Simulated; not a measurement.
# SiNH4F (SMILES N[SiH2]F): B2PLYP/aug-cc-pVDZ

What is the energy change on altering one bond length of SiNH4F at B2PLYP/aug-cc-pVDZ? 

The results are computed with an electronic-structure code.

67 further runs of the same task are left out: 67 set aside as unsound or not needed.

### 1 Starting point

SiNH4F: 7 atoms, total charge 0, spin state singlet. As SMILES, `N[SiH2]F`. Geometry: relaxed at PBE0-D4/def2-TZVP. This is one conformer, not always the lowest.

Bond lengths: N1–Si2 1.696 Å, Si2–F3 1.605 Å, N1–H4 1.006 Å, N1–H5 1.006 Å, Si2–H6 1.479 Å, Si2–H7 1.479 Å. Angles: N1–Si2–F3 114.6°, N1–Si2–H6 108.3°, N1–Si2–H7 108.3°, F3–Si2–H6 105.8°, F3–Si2–H7 105.8°, Si2–N1–H4 122.0°, Si2–N1–H5 122.0°, H6–Si2–H7 114.0°, H4–N1–H5 111.8°.

### 2 The energy at B2PLYP/aug-cc-pVDZ

The input, in.yaml:

```yaml
crystal:
  periodic: [false, false, false]
  atoms:
    - {symbol: "N", position_ang: [-0.761500, 0.339000, -0.625200]}
    - {symbol: Si, position_ang: [0.531100, -0.115700, 0.373400]}
    - {symbol: F, position_ang: [0.515100, -1.653900, 0.829800]}
    - {symbol: H, position_ang: [-0.786600, 0.105100, -1.603600]}
    - {symbol: H, position_ang: [-1.682200, 0.513500, -0.258400]}
    - {symbol: H, position_ang: [0.455900, 0.676200, 1.620700]}
    - {symbol: H, position_ang: [1.789400, 0.068000, -0.382300]}
basis:
  gaussian:
    orbitals: aug-cc-pVDZ
hamiltonian:
  xc: {name: B2PLYP}
correlation:
  frozen_orbitals: {F: 1, H: 0, "N": 1, Si: 5}
accuracy: high
output:
  orbitals: {seedname: orbitals}
```

Launch:

```console
dft run in.yaml --threads 1 --pin off --max-ram 3480MiB --events-out events.jsonl --progress --plain --runs-dir runs
```

The log of the run:

```text
Warning: RAYON_NUM_THREADS=1 ignored (pool sized by the plan → 1); use --threads N
Functional definition: B2PLYP
  name "B2PLYP"
  parameter a = 0.53
  parameter c = 0.27
  exchange = (1 - a)*b88_x + a*exact_x
  correlation = (1 - c)*lyp_c + c*(mp2_os + mp2_ss)
2219 factors; integrals over basis functions are off by at most 3.5e-9 eV
mean field evaluation 1: about -12135.9394 eV, gradient 5.4e1 eV
mean field evaluation 2: about -12136.0648 eV, gradient 5.4e1 eV
mean field evaluation 4: about -12141.3060 eV, gradient 2.3e0 eV
mean field evaluation 8: about -12141.3305 eV, gradient 2.7e-1 eV
mean field evaluation 16: about -12141.3306 eV, gradient 8.0e-6 eV
mean field -12141.33061434 eV, -446.1856703874 hartree, gradient 2.9e-8 eV, S^2 0.000000; 0 other end points of the search recorded, 0 dependent functions left out
7 core orbitals not correlated: weight in the atoms' cores, before any rotation towards them, 1.000 or more for the frozen orbitals, at most 0.000 for the correlated occupied ones
reference -12141.33064708 eV, -446.1856715909 hartree; 10, 10 occupied and 92, 92 virtual orbitals, 2219 factors
second order -16.29189122 eV of doubles, -0.00000000 eV of singles
Total energy: -12145.72945771 eV, -446.3473248999 hartree
```

Run time: 7.5 s. Hardware: 1 thread of Intel Xeon 6975P-C (Granite Rapids), shared host; peak memory 0.38 GiB.

### 3 The distorted shape

The input, in.yaml:

```yaml
crystal:
  periodic: [false, false, false]
  atoms:
    - {symbol: N, position_ang: [-0.485305, 0.286653, -0.735234]}
    - {symbol: Si, position_ang: [0.807295, -0.168047, 0.263366]}
    - {symbol: F, position_ang: [0.791295, -1.706247, 0.719766]}
    - {symbol: H, position_ang: [-0.510405, 0.052753, -1.713634]}
    - {symbol: H, position_ang: [-1.682200, 0.513500, -0.258400]}
    - {symbol: H, position_ang: [0.732095, 0.623853, 1.510666]}
    - {symbol: H, position_ang: [2.065595, 0.015653, -0.492334]}
basis:
  gaussian:
    orbitals: aug-cc-pVDZ
hamiltonian:
  xc: {name: B2PLYP}
correlation:
  frozen_orbitals: {F: 1, H: 0, "N": 1, Si: 5}
accuracy: high
output: {orbitals: {seedname: orbitals}}
```

Launch:

```console
dft run in.yaml --threads 1 --pin off --max-ram 3480MiB --events-out events.jsonl --progress --plain --runs-dir runs
```

The log of the run:

```text
Warning: RAYON_NUM_THREADS=1 ignored (pool sized by the plan → 1); use --threads N
[... 6 set-up lines as earlier in the session ...]
2237 factors; integrals over basis functions are off by at most 3.7e-9 eV
mean field evaluation 1: about -12134.5459 eV, gradient 5.3e1 eV
mean field evaluation 2: about -12134.6611 eV, gradient 5.3e1 eV
mean field evaluation 4: about -12140.0424 eV, gradient 3.2e0 eV
mean field evaluation 8: about -12140.0788 eV, gradient 2.3e-1 eV
mean field evaluation 16: about -12140.0789 eV, gradient 2.0e-5 eV
mean field -12140.07891769 eV, -446.1396713842 hartree, gradient 1.1e-8 eV, S^2 0.000000; 0 other end points of the search recorded, 0 dependent functions left out
7 core orbitals not correlated: weight in the atoms' cores, before any rotation towards them, 1.000 or more for the frozen orbitals, at most 0.000 for the correlated occupied ones
reference -12140.07895088 eV, -446.1396726037 hartree; 10, 10 occupied and 92, 92 virtual orbitals, 2237 factors
second order -16.67937408 eV of doubles, -0.00000000 eV of singles
Total energy: -12144.58238188 eV, -446.3051706405 hartree
```

It took 7.8 s on 1 thread of Intel Xeon 6975P-C (Granite Rapids), shared host; peak memory 0.39 GiB.

### 4 Summary of results

Level: B2PLYP/aug-cc-pVDZ, 7 core orbitals frozen.

| quantity | value |
| --- | --- |
| first shape: total energy | -446.34732 Eh |
| first shape: HOMO energy (SCF part's orbitals) | -9.50 eV |
| first shape: LUMO energy (SCF part's orbitals) | 0.18 eV |
| first shape: HOMO–LUMO gap (SCF part's orbitals) | 9.68 eV |
| distorted shape: total energy | -446.30517 Eh |
| distorted shape: HOMO energy (SCF part's orbitals) | -9.37 eV |
| distorted shape: LUMO energy (SCF part's orbitals) | -0.13 eV |
| distorted shape: HOMO–LUMO gap (SCF part's orbitals) | 9.24 eV |
| energy change with the N1–H5 bond stretched from 1.006 to 1.308 Å | 1.147 eV |

**Reading.** With the N1–H5 bond stretched from 1.006 to 1.308 Å the energy rises by 1.15 eV (111 kJ/mol). The first shape isn't relaxed at this level, so the change isn't measured from a minimum.
